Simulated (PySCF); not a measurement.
**QCISD(T)/STO-6G run of [NO2]+ (SMILES O=[N+]=O)**

Aim: the energy change on altering one bond length of [NO2]+ at QCISD(T)/STO-6G, from 2 runs. The job is set up through a Python script.

Program for the calculation: PySCF 2.14.0.

**1. The system as given**

[NO2]+: 3 atoms, total charge +1, spin state singlet. As SMILES, `O=[N+]=O`. The shape is that of a PBE0-D4/def2-TZVP optimisation.

Bond lengths: O1–N2 1.110 Å, N2–O3 1.110 Å. Angles: O1–N2–O3 180.0°.

**2. A single-point energy at QCISD(T)/STO-6G**

File run.py:

```python
# nitryl ion
from pyscf import gto, cc

system = gto.M(
    atom='''
O     -1.082775     1.751814    -0.396049
N     -0.000019    -0.000019     0.000000
O      1.082794    -1.751795     0.396049
''',
    verbose=4,
    unit='bohr',
    max_memory=1860,
    charge=1,
    basis='sto-6g',
    spin=0,
)

hf = system.RHF()
hf.conv_tol = 1e-10
hf.kernel()
if not hf.converged:
    hf = hf.newton().run(hf.mo_coeff, hf.mo_occ)

mycc = cc.QCISD(hf, frozen=3)
mycc.kernel()
e_t = mycc.qcisd_t()
e_tot = mycc.e_tot + e_t
print('E = %.10f Eh' % e_tot)
```

Command:

```sh
$ OMP_NUM_THREADS=1 python run.py
```

The log of the run:

```text
PySCF version 2.14.0

[INPUT] num. atoms = 3
[INPUT] num. electrons = 22
[INPUT] charge = 1
[INPUT] spin (= nelec alpha-beta = 2S) = 0
[INPUT] symmetry False subgroup None
[INPUT] Mole.unit = bohr
[INPUT] Symbol           X                Y                Z      unit          X                Y                Z       unit  Magmom
[INPUT]  1 O     -0.572979854554   0.927020046571  -0.209580105208 AA   -1.082775000000   1.751814000000  -0.396049000000 Bohr   0.0
[INPUT]  2 N     -0.000010054367  -0.000010054367   0.000000000000 AA   -0.000019000000  -0.000019000000   0.000000000000 Bohr   0.0
[INPUT]  3 O      0.572989908921  -0.927009992204   0.209580105208 AA    1.082794000000  -1.751795000000   0.396049000000 Bohr   0.0

nuclear repulsion = 68.664163750148
number of shells = 9
number of NR pGTOs = 90
number of NR cGTOs = 15
basis = sto-6g
ecp = {}

[... 35 lines left out ...]
converged SCF energy = -202.851056290823
[... 11 lines left out ...]
Init t2, MP2 energy = -203.131610678773  E_corr(MP2) -0.280554387949303
[... 12 lines left out ...]
QCISD converged
[... 2 lines left out ...]
E = -203.1288020070 Eh
```

Run time: 0.46 s. Hardware: 1 thread of AMD EPYC 9R45 (Zen 5), shared host; peak memory 0.12 GiB.

**3. The distorted shape at the same level**

File input.py:

```python
from pyscf import gto, cc

mol = gto.M(
    atom='''
O     -1.624189     2.627787    -0.594086
N     -0.000019    -0.000019     0.000000
O      1.082794    -1.751795     0.396049
''',
    basis='sto-6g',
    unit='bohr',
    charge=1,
    max_memory=1860,
    verbose=3,
)

mf = mol.RHF()
mf.conv_tol = 1e-10
mf.kernel()
if not mf.converged:
    mf = mf.newton().run(mf.mo_coeff, mf.mo_occ)

mycc = cc.QCISD(mf, frozen=3)
mycc.kernel()
e_t = mycc.qcisd_t()
e_tot = mycc.e_tot + e_t
print(f'total energy: {e_tot:.8f} hartree')
```

Command:

```sh
$ OMP_NUM_THREADS=1 python input.py
```

The log of the run:

```text
converged SCF energy = -202.808167550853
E(QCISD) = -203.0780651460288  E_corr = -0.2698975951762493
QCISD(T) correction = -0.0447448042902899
total energy: -203.12280995 hartree
```

Run time: 0.5 s. Hardware: 1 thread of AMD EPYC 9R45 (Zen 5), shared host; peak memory 0.12 GiB.

**4. What came out**

At QCISD(T)/STO-6G, 3 core orbitals frozen:

| quantity | value |
| --- | --- |
| first shape: total energy | -203.12880 Eh |
| first shape: HOMO energy (Hartree–Fock orbitals) | -24.04 eV |
| first shape: LUMO energy (Hartree–Fock orbitals) | -6.34 eV |
| first shape: HOMO–LUMO gap (Hartree–Fock orbitals) | 17.70 eV |
| first shape: correlation energy (3 core orbitals frozen) | -277.7 mEh |
| first shape: (T) correction | -23.63 mEh |
| first shape: T1 diagnostic | 0.021 |
| distorted shape: total energy | -203.12281 Eh |
| distorted shape: HOMO energy (Hartree–Fock orbitals) | -19.86 eV |
| distorted shape: LUMO energy (Hartree–Fock orbitals) | -7.89 eV |
| distorted shape: HOMO–LUMO gap (Hartree–Fock orbitals) | 11.97 eV |
| distorted shape: correlation energy (3 core orbitals frozen) | -314.6 mEh |
| distorted shape: (T) correction | -44.74 mEh |
| distorted shape: T1 diagnostic | 0.115 |
| energy change with the O1–N2 bond stretched from 1.110 to 1.665 Å | 0.163 eV |

In words: With the O1–N2 bond stretched from 1.110 to 1.665 Å the energy rises by 0.16 eV (15.7 kJ/mol). The first shape isn't relaxed at this level, so the change isn't measured from a minimum. A restricted reference can't describe the breaking bond well at this length. The T1 diagnostic (first shape) of 0.021 is above the customary mark of 0.02, so a single reference may not serve. Mulliken charges (first shape) of the mean-field density run from +0.21 on O1 to +0.58 on N2; they depend strongly on the basis. The triples (first shape) make up 8.5 % of the correlation energy. The T1 diagnostic (distorted shape) of 0.115 is above the customary mark of 0.02, so a single reference may not serve. Mulliken charges (distorted shape) of the mean-field density run from +0.17 on O1 to +0.53 on N2.
